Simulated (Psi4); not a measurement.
**C3H8S (1-propanethiol) at OMP2/def2-SVP (density fitting for correlation)**

What is the energy change on altering one bond length of C3H8S (1-propanethiol) at OMP2/def2-SVP (density fitting for correlation)? 

The calculation is run with Psi4 1.11.

### 1 The structure to begin with

The species is C3H8S (12 atoms), meant as a singlet with charge 0. As SMILES, `CCCS`. The shape is that of a PBE0-D4/def2-TZVP optimisation. This is one conformer, not always the lowest.

Bond lengths: C1–C2 1.517 Å, C2–C3 1.519 Å, C3–S4 1.814 Å, C1–H5 1.094 Å, C1–H6 1.092 Å, C1–H7 1.092 Å, C2–H8 1.097 Å, C2–H9 1.094 Å, C3–H10 1.092 Å, C3–H11 1.093 Å, S4–H12 1.342 Å. Some angles: C1–C2–C3 113.9°, C2–C3–S4 115.3°, C1–C2–H8 109.5°, C1–C2–H9 109.9°, C3–C2–H8 107.6°, C3–C2–H9 109.0°, C2–C1–H5 111.2°, C2–C1–H6 111.2°, C2–C1–H7 111.1°, C2–C3–H10 110.3°.

### 2 A single-point energy at OMP2/def2-SVP (density fitting for correlation)

The input, c3h8s.xyz:

```xyz
12
C3H8S
C     -1.283300    -0.379200    -0.272800
C      0.045200    -0.724800     0.373600
C      1.180600     0.206600    -0.015700
S      1.010700     1.918500     0.559900
H     -1.199600    -0.359800    -1.363700
H     -1.640700     0.599300     0.056300
H     -2.049500    -1.112000    -0.012100
H      0.337600    -1.742000     0.086700
H     -0.058900    -0.723300     1.462800
H      2.117600    -0.129200     0.434600
H      1.332400     0.212800    -1.097800
H      0.025600     2.287900    -0.272500
```

The input, run.py:

```python
import numpy as np
from ase.calculators.psi4 import Psi4
from ase.io import read

mol = read('c3h8s.xyz')
calc = Psi4(atoms=mol, method='omp2', basis='def2-SVP', memory='1600MB', num_threads=1, charge=0, multiplicity=1, label='psi4-calc', reference='rhf')
calc.psi4.set_options({'puream': True, 'e_convergence': 1e-09, 'd_convergence': 1e-08, 'scf_type': 'pk', 'num_frozen_docc': 8})
mol.calc = calc

print(f'energy: {mol.get_potential_energy():.6f} eV')
```

Launch:

```sh
$ python run.py
```

psi4-calc.dat (excerpt; [...] marks lines left out):

```text
[...]
  Running in c1 symmetry.
[...]
  Nuclear repulsion =  167.166507708797212
[...]
  Multiplicity = 1
[...]
  Nalpha       = 21
  Nbeta        = 21
[...]
    Number of basis functions: 100
[...]
   @RHF iter   1:  -515.47087203354079   -3.32124e-01   3.90846e-03 DIIS/ADIIS
[...]
   @RHF iter  11:  -515.58152312009304   -1.11413e-11   8.45043e-09 DIIS
[...]
    Orbital Energies [Eh]
    ---------------------
    Doubly Occupied:
       1A    -91.907095     2A    -11.259640     3A    -11.231411
       4A    -11.224198     5A     -8.942716     6A     -6.630759
       7A     -6.629344     8A     -6.627157     9A     -1.080741
      10A     -0.983263    11A     -0.884902    12A     -0.784167
      13A     -0.642330    14A     -0.622376    15A     -0.573272
      16A     -0.551734    17A     -0.508000    18A     -0.492107
      19A     -0.480402    20A     -0.441682    21A     -0.351821
[...]
  @RHF Final Energy:  -515.58152312009304
   => Energetics <=
    Nuclear Repulsion Energy =            167.1665077087972122
    One-Electron Energy =               -1039.7978241937853454
    Two-Electron Energy =                 357.0497933648950379
    Total Energy =                       -515.5815231200931521
[...]
 Multipole Moments:
 ------------------------------------------------------------------------------------
     Multipole            Electronic (a.u.)      Nuclear  (a.u.)        Total (a.u.)
 ------------------------------------------------------------------------------------
 L = 1.  Multiply by 2.5417464519 to convert [e a0] to [Debye]
 Dipole X            :          3.8321589           -4.0548080           -0.2226491
 Dipole Y            :          5.2618412           -5.7643896           -0.5025484
 Dipole Z            :          2.0681883           -2.4493915           -0.3812032
 Magnitude           :                                                    0.6689121
[...]
	Warning: cc_lambda option is changed to TRUE
	For this residual convergence, default PCG convergence is:     1.00e-07
[...]
	DF-MP2 Total Energy (a.u.)         :  -516.15279238104654
[...]
	DF-MP2 Total Energy (a.u.)         :  -516.15730481526293
[...]
	DF-OMP2 Total Energy (a.u.)        :  -516.15730481526464
[...]
```

The script printed:

```text
energy: -14045.355671 eV
```

Wall time 61 s (1 thread of Intel Xeon at 2.50GHz (Skylake/Cascade Lake), shared host); peak memory 0.39 GiB.

### 3 The distorted shape at the same level

The input, run_ase.py:

```python
import numpy as np
from ase.calculators.psi4 import Psi4
from ase import Atoms

a = Atoms(['C', 'C', 'C', 'S', 'H', 'H', 'H', 'H', 'H', 'H', 'H', 'H'], positions=[
    [-1.325149, -0.388900, 0.272633],
    [0.003351, -0.734500, 0.919033],
    [1.138751, 0.196900, 0.529733],
    [0.968851, 1.908800, 1.105333],
    [-1.199600, -0.359800, -1.363700],
    [-1.682549, 0.589600, 0.601733],
    [-2.091349, -1.121700, 0.533333],
    [0.295751, -1.751700, 0.632133],
    [-0.100749, -0.733000, 2.008233],
    [2.075751, -0.138900, 0.980033],
    [1.290551, 0.203100, -0.552367],
    [-0.016249, 2.278200, 0.272933],
])
calc = Psi4(atoms=a, method='omp2', basis='def2-SVP', memory='1600MB', num_threads=1, charge=0, multiplicity=1, label='c3h8s')
calc.psi4.set_options({'puream': True, 'e_convergence': 1e-09, 'd_convergence': 1e-08, 'scf_type': 'pk', 'num_frozen_docc': 8})
a.calc = calc

print(f'energy: {a.get_potential_energy():.6f} eV')
```

Launch:

```sh
$ python run_ase.py
```

c3h8s.dat (excerpt; [...] marks lines left out):

```text
[...]
  Running in c1 symmetry.
[...]
  Nuclear repulsion =  165.495092088764380
[...]
  Multiplicity = 1
[...]
  Nalpha       = 21
  Nbeta        = 21
[...]
    Number of basis functions: 100
[...]
   @RHF iter   1:  -515.37651343702589   -5.03801e-01   3.91930e-03 ADIIS/DIIS
[...]
   @RHF iter  12:  -515.49985963672964   -3.18323e-12   4.23587e-09 DIIS
[...]
    Orbital Energies [Eh]
    ---------------------
    Doubly Occupied:
       1A    -91.909157     2A    -11.279947     3A    -11.262111
       4A    -11.241950     5A     -8.944790     6A     -6.632830
       7A     -6.631413     8A     -6.629246     9A     -1.083823
      10A     -0.981809    11A     -0.879981    12A     -0.779686
      13A     -0.643733    14A     -0.631607    15A     -0.561256
      16A     -0.545045    17A     -0.519696    18A     -0.488646
      19A     -0.444956    20A     -0.419793    21A     -0.354332
[...]
  @RHF Final Energy:  -515.49985963672964
   => Energetics <=
    Nuclear Repulsion Energy =            165.4950920887643804
    One-Electron Energy =               -1036.2582930447715626
    Two-Electron Energy =                 355.2633413192775151
    Total Energy =                       -515.4998596367296386
[...]
 Multipole Moments:
 ------------------------------------------------------------------------------------
     Multipole            Electronic (a.u.)      Nuclear  (a.u.)        Total (a.u.)
 ------------------------------------------------------------------------------------
 L = 1.  Multiply by 2.5417464519 to convert [e a0] to [Debye]
 Dipole X            :          3.8286340           -4.0197506           -0.1911166
 Dipole Y            :          5.2479799           -5.7562638           -0.5082839
 Dipole Z            :          2.8623970           -2.9063072           -0.0439103
 Magnitude           :                                                    0.5447992
[...]
	Warning: cc_lambda option is changed to TRUE
	For this residual convergence, default PCG convergence is:     1.00e-07
[...]
	DF-MP2 Total Energy (a.u.)         :  -516.07636167137764
[...]
	DF-MP2 Total Energy (a.u.)         :  -516.08211123432352
[...]
	DF-OMP2 Total Energy (a.u.)        :  -516.08211123431806
[...]
```

Standard output:

```text
energy: -14043.309549 eV
```

It took 66 s on 1 thread of Intel Xeon at 2.50GHz (Skylake/Cascade Lake), shared host; peak memory 0.39 GiB.

### 4 Outcome

Level: OMP2/def2-SVP (density fitting for correlation), 8 core orbitals frozen.

| quantity | value |
| --- | --- |
| first shape: total energy | -516.15730 Eh |
| first shape: HOMO energy (Hartree–Fock orbitals) | -9.57 eV |
| first shape: LUMO energy (Hartree–Fock orbitals) | 4.38 eV |
| first shape: HOMO–LUMO gap (Hartree–Fock orbitals) | 13.95 eV |
| first shape: correlation energy (8 core orbitals frozen) | -575.8 mEh |
| distorted shape: total energy | -516.08211 Eh |
| distorted shape: HOMO energy (Hartree–Fock orbitals) | -9.64 eV |
| distorted shape: LUMO energy (Hartree–Fock orbitals) | 3.68 eV |
| distorted shape: HOMO–LUMO gap (Hartree–Fock orbitals) | 13.32 eV |
| distorted shape: correlation energy (8 core orbitals frozen) | -582.3 mEh |
| energy change with the C1–H5 bond stretched from 1.094 to 1.641 Å | 2.046 eV |

In words: With the C1–H5 bond stretched from 1.094 to 1.641 Å the energy rises by 2.05 eV (47 kcal/mol). The first shape isn't relaxed at this level, so the change isn't measured from a minimum.
